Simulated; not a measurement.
Two structures of C2H5FOS, closed shell, reached by relaxing down either side of one saddle point (PBE0-D4/def2-TZVP). Energies are electronic, without zero-point energy. Program: an electronic-structure code. Basis: def2-TZVPP and def2-QZVPP. Cores are frozen in the correlated methods. Extrapolation: Hartree–Fock as exp(−7.88 √X), correlation as X^−2.97. First:

H1  (-0.708, -1.543, 0.079)
O2  (-0.951, -0.593, 0.172)
C3  (0.095, 0.173, -0.013)
C4  (-0.235, 1.616, 0.122)
S5  (1.613, -0.374, -0.356)
H6  (0.954, -2.265, -0.301)
F7  (0.252, -2.923, -0.183)
H8  (-1.015, 1.874, -0.600)
H9  (0.641, 2.238, -0.038)
H10  (-0.647, 1.797, 1.118)
(Å)

Second:

H1  (-0.651, -2.169, 0.040)
O2  (-0.963, -0.608, 0.175)
C3  (-0.034, 0.157, 0.014)
C4  (-0.212, 1.641, 0.118)
S5  (1.608, -0.345, -0.353)
H6  (1.339, -1.668, -0.355)
F7  (-0.235, -3.019, -0.085)
H8  (-0.966, 1.949, -0.610)
H9  (0.712, 2.189, -0.055)
H10  (-0.598, 1.872, 1.113)
(Å)

Problem. Which bonds change from the first to the second?

Solution. C₂H₄OS (CC(O)=S) + HF → C₂H₄OS (CC(=O)S) + HF; bonds formed: H1–F7, S5–H6; bonds broken: H1–O2, H6–F7.

Problem. Give the saddle point's structure and its height above each. (Judge from chemistry; the value comes from the calculation.)

Solution. By the calculation: 11.36 kcal/mol above the first and 12.90 kcal/mol above the second (CCSD(T) at an estimated basis limit (MP2 extrapolated from triple and quadruple zeta, plus CCSD(T) − MP2 in triple zeta)).
```json
{"atom": "H1", "x (Å)": "-0.6094", "y (Å)": "-1.7457", "z (Å)": "0.0455"}
{"atom": "O2", "x (Å)": "-0.9613", "y (Å)": "-0.6586", "z (Å)": "0.1665"}
{"atom": "C3", "x (Å)": "0.0264", "y (Å)": "0.1082", "z (Å)": "-0.0014"}
{"atom": "C4", "x (Å)": "-0.2196", "y (Å)": "1.5704", "z (Å)": "0.1161"}
{"atom": "S5", "x (Å)": "1.5870", "y (Å)": "-0.4647", "z (Å)": "-0.3474"}
{"atom": "H6", "x (Å)": "1.0272", "y (Å)": "-1.8808", "z (Å)": "-0.2958"}
{"atom": "F7", "x (Å)": "0.0720", "y (Å)": "-2.7153", "z (Å)": "-0.1373"}
{"atom": "H8", "x (Å)": "-0.9880", "y (Å)": "1.8559", "z (Å)": "-0.6065"}
{"atom": "H9", "x (Å)": "0.6837", "y (Å)": "2.1514", "z (Å)": "-0.0518"}
{"atom": "H10", "x (Å)": "-0.6177", "y (Å)": "1.7791", "z (Å)": "1.1121"}
```

The T1 diagnostic stays at or below 0.017.

For scale, one of the runs: CCSD(T)/def2-TZVPP, 236 basis functions, launched by `dft run in.yaml --threads 4 --pin off --events-out ev --progress --plain --max-ram 9574MiB`. Time: 70 s of wall clock on 4 CPU threads of a Oxide Virtual Turin-like; the host was shared. Peak host memory: 4.6 GiB.
